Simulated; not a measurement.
Work function of the (211) face of bcc V at several levels of theory

No measured value is used here.

| level (code) | value (eV) |
|---|---|
| LDA | 4.20 |
| PBE | 3.91 |
| PBEsol | 4.00 |
| r²SCAN | 3.93 |

Computed faces are unreconstructed. Each level is taken at its own relaxed cell. The program's density-functional and Hartree–Fock values are scalar-relativistic unless marked +SOC, with PAW data made under PBE.

The program is a code for electronic structure.
